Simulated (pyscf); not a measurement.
Cl–C:–Cl (SMILES Cl[C]Cl) [singlet] + HF (SMILES F) → F–CH(Cl)–Cl (SMILES FC(Cl)Cl) (insertion; singlet surface; F–H broken, C–F, C–H formed). Single points on ωB97X-D3(BJ)/def2-SVP structures (PySCF, gas phase). Correlated levels are frozen-core, on RHF or UHF. ΔMP2 is the change of the MP2 total energy from the triple- to the quadruple-zeta basis. Energies in eV from the separated reactants.

```json
[
 {"level": "ωB97X-D3(BJ)/def2-TZVP", "barrier": "0.33", "reaction energy": "-2.91"},
 {"level": "PBE0-D3(BJ)/def2-TZVP", "barrier": "0.18", "reaction energy": "-2.93"},
 {"level": "M06-2X/def2-TZVP", "barrier": "0.51", "reaction energy": "-2.88"},
 {"level": "ωB97M-D3(BJ)/def2-TZVP", "barrier": "0.39", "reaction energy": "-2.77"},
 {"level": "HF/def2-TZVP", "barrier": "(withheld)", "reaction energy": "-2.68"},
 {"level": "CCSD/def2-TZVPP", "barrier": "0.70", "reaction energy": "-2.68"},
 {"level": "CCSD(T)/def2-TZVPP + ΔMP2(QZVPP)", "barrier": "(withheld)", "reaction energy": "(withheld)"}
]
```

**Question.** What belongs in the gaps?

**Answer.** 
- HF/def2-TZVP, barrier: 1.21
- CCSD(T)/def2-TZVPP + ΔMP2(QZVPP), barrier: 0.54
- CCSD(T)/def2-TZVPP + ΔMP2(QZVPP), reaction energy: -2.62

On the reactant side the descent ends in a bound adduct, 0.41 eV under the separated species and 0.75 eV under the saddle at ωB97X-D3(BJ)/def2-TZVP. One saddle was located; it need not be the lowest between these sides. The CCSD(T) − MP2 part came from the unnamed code, without density fitting, on the same reference.
